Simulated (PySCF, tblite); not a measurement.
# C5H8: changes of charge, electronic excitations, EPR parameters

Wanted: changes of charge, electronic excitations, EPR parameters for C5H8 (`C=CC(=C)C`).

Programs: tblite 0.8.0 and PySCF 2.14.0, with routines of our own; each step states its level. All values are computed. Atoms count from 0.

## 1. The starting structure

13 atoms, charge 0, multiplicity 1; geometry from: start built from the parent or by distance geometry.

## 2. Geometry optimisation with GFN2-xTB

Job settings and geometry (Å):

```
{"job": {"kind": "relax", "xc": "GFN2-xTB", "basis": "xTB"}, "charge": 0, "multiplicity": 1}
C      1.944800    -0.120600    -0.330200
C      0.971200     0.595200     0.281900
C     -0.416200     0.233400     0.223000
C     -1.388800     0.940000     0.817400
C     -0.784600    -0.947600    -0.600300
H      1.694200    -0.979200    -0.942900
H      2.976200     0.165200    -0.259400
H      1.341900     1.446500     0.895300
H     -1.183100     1.787000     1.453500
H     -2.423200     0.579500     0.713500
H     -1.903800    -0.916400    -0.759300
H     -0.583500    -1.833300     0.017800
H     -0.253800    -0.948600    -1.545800
```

Started as:

```bash
> OMP_NUM_THREADS=1 python redox_run.py task.json out
```

One launch serves the whole session: the jobs run in the order shown.

The program printed:

```text
step      E/eV     max force
  0    -400.38723    2.133
  1    -400.47934    1.135
  2    -400.50777    0.532
  3    -400.52689    0.298
  4    -400.54373    0.245
  5    -400.55003    0.259
  6    -400.56144    0.289
  7    -400.56736    0.212
  8    -400.57111    0.238
  9    -400.57427    0.220
 10    -400.58001    0.247
 11    -400.58709    0.259
 12    -400.59389    0.210
 13    -400.59774    0.143
 14    -400.59968    0.105
 15    -400.60099    0.086
 16    -400.60181    0.064
 17    -400.60230    0.053
 18    -400.60266    0.050
 19    -400.60300    0.048
 20    -400.60331    0.047
 21    -400.60359    0.048
 22    -400.60394    0.068
 23    -400.60445    0.094
 24    -400.60510    0.088
 25    -400.60570    0.069
 26    -400.60615    0.055
 27    -400.60654    0.058
 28    -400.60690    0.072
 29    -400.60723    0.053
 30    -400.60749    0.041
 31    -400.60769    0.037
 32    -400.60792    0.043
 33    -400.60822    0.051
 34    -400.60862    0.059
 35    -400.60913    0.055
 36    -400.60971    0.063
 37    -400.61028    0.062
 38    -400.61080    0.053
 39    -400.61126    0.061
 40    -400.61166    0.048
 41    -400.61197    0.037
 42    -400.61216    0.030
 43    -400.61228    0.029
 44    -400.61239    0.024
 45    -400.61244    0.048
 46    -400.61252    0.018
 47    -400.61255    0.014
 48    -400.61257    0.013
 49    -400.61259    0.012
 50    -400.61260    0.008
```

Along the way: (not every step is listed)

| step | energy from step 0 (eV) | largest force (eV/Å) |
| --- | --- | --- |
| 0 | 0.0000 | 2.1334 |
| 1 | -0.0921 | 1.1354 |
| 2 | -0.1205 | 0.5320 |
| 3 | -0.1397 | 0.2977 |
| 4 | -0.1565 | 0.2447 |
| 5 | -0.1628 | 0.2592 |
| 6 | -0.1742 | 0.2885 |
| 7 | -0.1801 | 0.2118 |
| 8 | -0.1839 | 0.2378 |
| 11 | -0.1999 | 0.2590 |
| 14 | -0.2124 | 0.1050 |
| 17 | -0.2151 | 0.0528 |
| 20 | -0.2161 | 0.0473 |
| 23 | -0.2172 | 0.0944 |
| 26 | -0.2189 | 0.0551 |
| 29 | -0.2200 | 0.0532 |
| 32 | -0.2207 | 0.0428 |
| 35 | -0.2219 | 0.0546 |
| 38 | -0.2236 | 0.0525 |
| 41 | -0.2247 | 0.0374 |
| 44 | -0.2252 | 0.0244 |
| 45 | -0.2252 | 0.0476 |
| 46 | -0.2253 | 0.0181 |
| 47 | -0.2253 | 0.0136 |
| 48 | -0.2253 | 0.0131 |
| 49 | -0.2254 | 0.0123 |
| 50 | -0.2254 | 0.0079 |

Distances of close pairs at the start and the end, largest changes first:

| bond | before (Å) | after (Å) | change (Å) |
| --- | --- | --- | --- |
| C4–H10 | 1.131 | 1.087 | -0.044 |
| C1–H7 | 1.113 | 1.083 | -0.030 |
| C0–C1 | 1.355 | 1.328 | -0.027 |
| C3–H9 | 1.100 | 1.077 | -0.024 |
| C1–C2 | 1.435 | 1.457 | +0.022 |
| C2–C4 | 1.486 | 1.499 | +0.013 |
| C4–H11 | 1.099 | 1.089 | -0.010 |
| C2–C3 | 1.341 | 1.332 | -0.009 |

The end geometry stands in the next job.

## 3. Infrared spectrum with GFN2-xTB

Job settings and geometry (Å):

```
{"job": {"kind": "ir", "xc": "GFN2-xTB", "basis": "xTB"}, "charge": 0, "multiplicity": 1}
C      1.966898    -0.121706    -0.270492
C      0.968868     0.555872     0.284653
C     -0.446026     0.220470     0.191896
C     -1.352672     0.968664     0.819054
C     -0.842450    -0.977152    -0.618565
H      1.809864    -1.010375    -0.857572
H      2.990854     0.191168    -0.153937
H      1.189873     1.441729     0.867385
H     -1.072560     1.829238     1.402972
H     -2.405517     0.748155     0.773128
H     -1.922048    -1.102333    -0.613969
H     -0.385576    -1.877845    -0.210956
H     -0.508284    -0.864914    -1.649051
```

The program printed:

```text
mode    cm-1     km/mol
  1     116.2      0.14
  2     189.2      0.28
  3     280.3      0.36
  4     382.3      1.97
  5     419.1      0.11
  6     513.2      0.47
  7     610.4      0.08
  8     747.3      0.08
  9     832.5      0.22
 10     884.0     38.70
 11     892.9      0.16
 12     962.0      0.71
 13     995.8      4.91
 14    1011.7     16.79
 15    1041.0      1.89
 16    1060.2      6.55
 17    1294.3      2.13
 18    1303.6      6.61
 19    1395.3      4.09
 20    1413.8      3.37
 21    1423.7      1.33
 22    1482.0      4.06
 23    1492.9      4.13
 24    1672.2      3.64
 25    1679.4      6.94
 26    3009.5     29.08
 27    3019.9     18.21
 28    3047.2     34.37
 29    3048.6     30.91
 30    3103.7     18.25
 31    3107.4     19.24
 32    3127.9     16.13
 33    3130.4     84.72
ZPE 291.230  H(298)-E 309.617  G(298)-E 215.814 kJ/mol  S 314.62 J/(mol K)
```

Which atoms move in the most intense modes:

| cm⁻¹ | km/mol | atoms |
| --- | --- | --- |
| 884 | 38.7 | H9 29 %, H8 27 %, C3 18 %, H6 12 % |
| 3010 | 29.1 | H11 48 %, H12 44 % |
| 3020 | 18.2 | H12 49 %, H11 45 % |
| 3047 | 34.4 | H10 89 % |
| 3049 | 30.9 | H7 88 % |
| 3104 | 18.2 | H8 56 %, H9 39 % |
| 3107 | 19.2 | H6 60 %, H5 35 % |
| 3130 | 84.7 | H5 49 %, H6 26 % |

## 4. Geometry optimisation at PBE0-D3(BJ)/def2-SVP

Settings changed since step 3:

```diff
@@ -1,2 +1,2 @@
-{"job": {"kind": "ir", "xc": "GFN2-xTB", "basis": "xTB"}, "charge": 0, "multiplicity": 1}
+{"job": {"xc": "PBE0", "basis": "def2-SVP", "d3": "d3bj", "grid": 1, "kind": "geom"}, "charge": 0, "multiplicity": 1}
 C      1.966898    -0.121706    -0.270492
```

The program printed:

```text
step   0  E = -194.92931081  max force = 0.011579
step   1  E = -194.93094552  max force = 0.001454
step   2  E = -194.93095559  max force = 0.000064
optimisation converged
```

Run time: 12 s. Hardware: 1 thread of Arm Neoverse V1, shared host.

Along the way:

| step | energy from step 0 (eV) | largest force component (eV/Å) |
| --- | --- | --- |
| 0 | 0.0000 | 0.5954 |
| 1 | -0.0445 | 0.0748 |
| 2 | -0.0448 | 0.0033 |

Close pairs (by a distance rule), those that changed most:

| bond | before (Å) | after (Å) | change (Å) |
| --- | --- | --- | --- |
| C0–H5 | 1.077 | 1.093 | +0.017 |
| C3–H8 | 1.077 | 1.094 | +0.017 |
| C3–H9 | 1.077 | 1.093 | +0.016 |
| C0–H6 | 1.077 | 1.093 | +0.016 |
| C4–H11 | 1.089 | 1.102 | +0.013 |
| C4–H12 | 1.089 | 1.102 | +0.013 |
| C1–H7 | 1.083 | 1.096 | +0.013 |
| C2–C3 | 1.332 | 1.345 | +0.012 |

The next job starts from the end point, and lists it.

| at the end point | value |
| --- | --- |
| point group (found at 0.08 Å tolerance) | Cs |
| rotational constants (GHz, main isotopes) | 8.553, 4.173, 2.854 |
| dipole moment (D) | 0.28 |

## 5. Harmonic vibrations (C5H8): PBE0-D3(BJ)/def2-SVP

Job settings and geometry (Å):

```
{"job": {"xc": "PBE0", "basis": "def2-SVP", "d3": "d3bj", "grid": 2, "kind": "hessian"}, "charge": 0, "multiplicity": 1}
C      1.979924    -0.107608    -0.277175
C      0.967466     0.561390     0.290792
C     -0.453089     0.215284     0.192445
C     -1.367653     0.978114     0.816860
C     -0.843168    -0.990841    -0.608993
H      1.818343    -1.002742    -0.883823
H      3.014085     0.221687    -0.151521
H      1.193353     1.452060     0.888381
H     -1.069950     1.854581     1.399449
H     -2.435462     0.750079     0.764909
H     -1.931765    -1.136099    -0.607014
H     -0.373123    -1.902651    -0.205851
H     -0.510148    -0.894952    -1.655265
```

The program printed:

```text
coarse grid: 10392 points
cycle   1  E = -194.8686787495  dE =  3.397e-01  |g| = 3.239e-01  |ddm| = 3.627e+00
cycle   2  E = -194.8731940076  dE = -4.515e-03  |g| = 3.082e-01  |ddm| = 7.250e-01
cycle   3  E = -194.8998410791  dE = -2.665e-02  |g| = 1.941e-02  |ddm| = 3.690e-01
cycle   4  E = -194.8998316298  dE =  9.449e-06  |g| = 2.060e-02  |ddm| = 4.018e-02
cycle   5  E = -194.8999436582  dE = -1.120e-04  |g| = 3.875e-03  |ddm| = 2.272e-02
cycle   6  E = -194.8999473005  dE = -3.642e-06  |g| = 1.018e-03  |ddm| = 4.592e-03
final grid: 99016 points
cycle   7  E = -194.9309582209  dE = -2.872e-05  |g| = 6.764e-03  |ddm| = 3.738e-02
cycle   8  E = -194.9309569077  dE =  1.313e-06  |g| = 7.213e-03  |ddm| = 1.492e-02
cycle   9  E = -194.9309709806  dE = -1.407e-05  |g| = 1.064e-03  |ddm| = 8.091e-03
cycle  10  E = -194.9309712721  dE = -2.915e-07  |g| = 1.853e-04  |ddm| = 1.147e-03
cycle  11  E = -194.9309712805  dE = -8.448e-09  |g| = 7.031e-05  |ddm| = 2.505e-04
cycle  12  E = -194.9309712819  dE = -1.345e-09  |g| = 1.753e-05  |ddm| = 9.055e-05
cycle  13  E = -194.9309712819  dE = -6.503e-11  |g| = 8.696e-06  |ddm| = 2.484e-05
converged SCF energy = -194.9309712819

mode    cm-1
  1     164.8
  2     209.3
  3     281.2
  4     412.6
  5     423.7
  6     534.2
  7     644.0
  8     788.7
  9     814.1
 10     924.3
 11     935.2
 12     964.2
 13     993.7
 14    1032.2
 15    1055.6
 16    1075.0
 17    1304.6
 18    1332.1
 19    1389.4
 20    1422.0
 21    1433.0
 22    1448.8
 23    1469.6
 24    1691.3
 25    1740.0
 26    3051.8
 27    3131.7
 28    3163.3
 29    3168.3
 30    3170.8
 31    3179.3
 32    3266.1
 33    3271.6
ZPE 298.389  H(298)-E 316.207  G(298)-E 223.635 kJ/mol  S 310.49 J/(mol K)
```

Run time: 3.1 min. Hardware: 1 thread of Arm Neoverse V1, shared host; peak memory 1.6 GiB.

Zero-point energy 298.39 kJ/mol (xTB gave 291.23).

## 6. Single point (C5H8): wB97X-D3(BJ)/ma-def2-TZVP

Geometry: PBE0-D3(BJ)/def2-SVP.

Settings changed since step 5:

```diff
@@ -1,2 +1,2 @@
-{"job": {"xc": "PBE0", "basis": "def2-SVP", "d3": "d3bj", "grid": 2, "kind": "hessian"}, "charge": 0, "multiplicity": 1}
+{"job": {"kind": "sp", "xc": "wB97X", "basis": "ma-def2-TZVP", "d3": "d3bj", "grid": 2}, "charge": 0, "multiplicity": 1}
 C      1.979924    -0.107608    -0.277175
```

The program printed:

```text
coarse grid: 10392 points
cycle   1  E = -195.4802643004  dE =  5.914e-01  |g| = 2.328e-01  |ddm| = 2.642e+00
cycle   2  E = -195.4959623459  dE = -1.570e-02  |g| = 9.903e-02  |ddm| = 4.274e-01
cycle   3  E = -195.4982718566  dE = -2.310e-03  |g| = 3.501e-02  |ddm| = 1.155e-01
cycle   4  E = -195.4986016715  dE = -3.298e-04  |g| = 1.151e-02  |ddm| = 5.820e-02
cycle   5  E = -195.4986365194  dE = -3.485e-05  |g| = 2.882e-03  |ddm| = 1.259e-02
cycle   6  E = -195.4986401028  dE = -3.583e-06  |g| = 4.937e-04  |ddm| = 6.324e-03
final grid: 99016 points
cycle   7  E = -195.4828456637  dE = -4.231e-05  |g| = 2.583e-03  |ddm| = 8.785e-02
cycle   8  E = -195.4828470060  dE = -1.342e-06  |g| = 1.465e-03  |ddm| = 1.057e-02
cycle   9  E = -195.4828475051  dE = -4.992e-07  |g| = 2.540e-04  |ddm| = 1.839e-03
cycle  10  E = -195.4828475237  dE = -1.858e-08  |g| = 1.507e-04  |ddm| = 9.235e-04
cycle  11  E = -195.4828475294  dE = -5.641e-09  |g| = 2.408e-05  |ddm| = 1.615e-04
converged SCF energy = -195.4828475294
```

It took 16 s on 1 thread of Arm Neoverse V1, shared host; peak memory 0.76 GiB.

Orbitals, density, ELF and potential are computed afterwards from the orbital file.

Frontier orbitals at wB97X/ma-def2-TZVP, with the share of their density that lies nearest to each atom:

| orbital | energy (eV) | lies on |
| --- | --- | --- |
| HOMO | -8.95 | C0, C3 about 26 % each; C2 17 %; C1 12 % |
| LUMO | 1.04 | C0, C2, C3 about 14 % each; C1 12 %; H6, H9 about 10 % each |

ELF in a plane through or near 11 of the atoms.

Ten even steps from '0' (0.00) to '9' (1.00):
```
0000000000000000000000000000
0000000000000000000000000000
0000000000000000000000000000
0000000000000000000000000000
0000000000000010025510000000
0000000353001454599991000000
0000004999202663799993000000
0000005999901437399940000000
0000003899810478742100000000
0000245654521567610145300000
0001899933866946666999930000
0002999965833875825999940000
0001899822555533542799810000
0000155101999502999621000000
0000000003999603999820000000
0000000002899102999820000000
0000000000242000687400000000
0000000000000000000000000000
0000000000000000000000000000
0000000000000000000000000000
```
The map spans 11.1 Å across and 9.4 Å up, centred on the molecule. Atoms in the plane (x, y in Å): C0 (-2.0, -0.1), C1 (-0.8, -0.8), C2 (0.5, -0.2), C3 (1.6, -1.0), C4 (0.6, 1.3), H5 (-2.0, 1.0), H6 (-3.0, -0.6), H7 (-0.9, -1.9), H8 (1.5, -2.1), H9 (2.6, -0.6), H10 (1.7, 1.6).

log10 of the density (e/Å³) in the same plane.

Values, 10 rows by 14 columns:
```
-4.0 -4.0 -4.0 -4.0 -4.0 -4.0 -4.0 -4.0 -4.0 -4.0 -4.0 -4.0 -4.0 -4.0
-4.0 -4.0 -4.0 -4.0 -4.0 -3.9 -3.2 -3.0 -3.0 -3.2 -3.7 -4.0 -4.0 -4.0
-4.0 -4.0 -4.0 -3.5 -3.0 -2.8 -1.9 -1.5 -1.5 -1.8 -2.4 -3.6 -4.0 -4.0
-4.0 -4.0 -3.3 -2.0 -1.1 -1.4 -0.9  0.0  0.1 -0.1 -1.4 -3.0 -4.0 -4.0
-4.0 -3.5 -2.4 -1.1  0.2 -0.3 -1.0  0.0  0.0 -0.9 -1.6 -2.6 -3.7 -4.0
-4.0 -2.9 -1.5  0.0  0.7  0.4  0.2  0.5  0.3 -0.1 -0.1 -1.5 -3.1 -4.0
-4.0 -3.0 -1.8 -0.6 -0.6 -0.1  0.2 -0.4  0.1  0.3 -0.3 -1.6 -3.1 -4.0
-4.0 -4.0 -3.1 -2.5 -1.9 -0.8 -0.4 -1.3 -0.3 -0.3 -1.4 -2.7 -3.9 -4.0
-4.0 -4.0 -4.0 -4.0 -3.1 -2.4 -2.2 -2.5 -1.9 -1.9 -2.6 -3.7 -4.0 -4.0
-4.0 -4.0 -4.0 -4.0 -4.0 -4.0 -3.9 -4.0 -3.7 -3.7 -4.0 -4.0 -4.0 -4.0
```
The map spans 11.1 Å across and 9.4 Å up, centred on the molecule. Atoms in the plane (x, y in Å): C0 (-2.0, -0.1), C1 (-0.8, -0.8), C2 (0.5, -0.2), C3 (1.6, -1.0), C4 (0.6, 1.3), H5 (-2.0, 1.0), H6 (-3.0, -0.6), H7 (-0.9, -1.9), H8 (1.5, -2.1), H9 (2.6, -0.6), H10 (1.7, 1.6).

On the surface of density 0.002 e/bohr³ the electrostatic potential runs from -0.70 V near C0 to 0.82 V near H5.

## 7. Single point (C5H8+ (doublet)): wB97X-D3(BJ)/ma-def2-TZVP

Geometry: PBE0-D3(BJ)/def2-SVP, that of another charge or spin state.

Settings changed since step 6:

```diff
@@ -1,2 +1,2 @@
-{"job": {"kind": "sp", "xc": "wB97X", "basis": "ma-def2-TZVP", "d3": "d3bj", "grid": 2}, "charge": 0, "multiplicity": 1}
+{"job": {"kind": "sp", "xc": "wB97X", "basis": "ma-def2-TZVP", "d3": "d3bj", "grid": 2}, "charge": 1, "multiplicity": 2}
 C      1.979924    -0.107608    -0.277175
```

The program printed:

```text
final grid: 99016 points
cycle   1  E = -195.1486448510  dE = -2.667e-02  |g| = 1.421e-01  |ddm| = 3.865e-01
cycle   2  E = -195.1554945355  dE = -6.850e-03  |g| = 9.059e-02  |ddm| = 2.222e-01
cycle   3  E = -195.1597785441  dE = -4.284e-03  |g| = 1.624e-02  |ddm| = 7.973e-02
cycle   4  E = -195.1600673910  dE = -2.888e-04  |g| = 8.443e-03  |ddm| = 1.619e-02
cycle   5  E = -195.1603228992  dE = -2.555e-04  |g| = 2.795e-03  |ddm| = 2.652e-02
cycle   6  E = -195.1603478647  dE = -2.497e-05  |g| = 1.517e-03  |ddm| = 7.823e-03
cycle   7  E = -195.1603511913  dE = -3.327e-06  |g| = 4.175e-04  |ddm| = 3.596e-03
cycle   8  E = -195.1603514801  dE = -2.888e-07  |g| = 1.734e-04  |ddm| = 1.149e-03
cycle   9  E = -195.1603515201  dE = -3.995e-08  |g| = 6.970e-05  |ddm| = 3.858e-04
cycle  10  E = -195.1603515302  dE = -1.012e-08  |g| = 2.910e-05  |ddm| = 2.313e-04
cycle  11  E = -195.1603515323  dE = -2.104e-09  |g| = 1.474e-05  |ddm| = 8.106e-05
converged SCF energy = -195.1603515323
```

It took 23 s on 1 thread of Arm Neoverse V1, shared host; peak memory 0.81 GiB.

(Continued in part 2 of 3.)
